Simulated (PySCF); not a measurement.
**Spin-orbit coupling and the first ionisation energy along the halogens**

Two-component X2C-1e calculated with PySCF 2.14: MP2 on generalised Hartree-Fock spinors (GMP2), with spin-orbit coupling off and on (screened by Boettger's factors); no Breit or QED terms. Values in eV; the references (NIST) lie between the lowest levels. Elements whose determinants are no pure J levels are left out.

```json
{"element": "F (x2c-SVPall-2c with one added diffuse shell of s type, 1s2 frozen)", "configurations": "[He] 2s2 2p5 → [He] 2s2 2p4", "spin-free": "16.949", "with spin-orbit": "16.946", "shift": "-0.003", "reference": "17.423"}
{"element": "Cl (x2c-SVPall-2c with one added diffuse shell each of s, p type, [Ne] frozen)", "configurations": "[Ne] 3s2 3p5 → [Ne] 3s2 3p4", "spin-free": "12.507", "with spin-orbit": "12.499", "shift": "-0.008", "reference": "12.968"}
{"element": "Br (x2c-SVPall-2c with one added diffuse shell each of s, p, d type, [Ne] frozen)", "configurations": "[Ar] 3d10 4s2 4p5 → [Ar] 3d10 4s2 4p4", "spin-free": "11.522", "with spin-orbit": "11.469", "shift": "-0.054", "reference": "11.814"}
{"element": "I (x2c-SVPall-2c with one added diffuse shell each of s, p type, [Ar] 3d10 frozen)", "configurations": "[Kr] 4d10 5s2 5p5 → [Kr] 4d10 5s2 5p4", "spin-free": "10.175", "with spin-orbit": "10.014", "shift": "-0.162", "reference": "10.451"}
{"element": "At (x2c-SVPall-2c with one added diffuse shell each of s, p type, [Kr] 4d10 4f14 frozen)", "configurations": "[Xe] 4f14 5d10 6s2 6p5 → [Xe] 4f14 5d10 6s2 6p4", "spin-free": "9.586", "with spin-orbit": "8.928", "shift": "-0.659", "reference": "9.318"}
```

The largest shift is at At, -0.659 eV, where spin-orbit coupling lowers the species with fewer electrons by more than the one with more (starting occupations 6p1/2^2 6p3/2^3 and 6p1/2^2 6p3/2^2).

What remains against the references is mostly the basis and correlation beyond MP2.
